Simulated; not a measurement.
Input: A basis named .json is the Basis Set Exchange file of that set.

Input:
```yaml
crystal:
  periodic: [false, false, false]
  atoms:
    - {symbol: C, position_ang: [0.04909858, 1.10763595, 0.28954788]}
    - {symbol: C, position_ang: [0.03506176, -1.10688107, 0.29443337]}
    - {symbol: C, position_ang: [0.83295606, -0.00625608, -0.44256257]}
    - {symbol: C, position_ang: [-0.69559174, 0.00362713, -0.35442763]}
    - {symbol: H, position_ang: [0.01183467, 1.17045808, 1.39196549]}
    - {symbol: H, position_ang: [0.06324781, 2.09009786, -0.18549049]}
    - {symbol: H, position_ang: [-0.00296470, -1.16436125, 1.39711638]}
    - {symbol: H, position_ang: [0.03674236, -2.09152973, -0.17626532]}
    - {symbol: H, position_ang: [-1.43800807, 0.00657945, -1.14927239]}
basis:
  gaussian:
    orbitals: cc-pVQZ
    fitting: {mean_field: def2-universal-jkfit, correlation: cc-pVQZ-RIFIT.json}
total_charge: -1
magnetization: {spin_polarized: false}
correlation: {method: mp2, electrons: outside_noble_gas}
```

Q: Predict the final energy.

A: -154.99666 Eh (RI-MP2/cc-pVQZ). The basis has 370 functions.
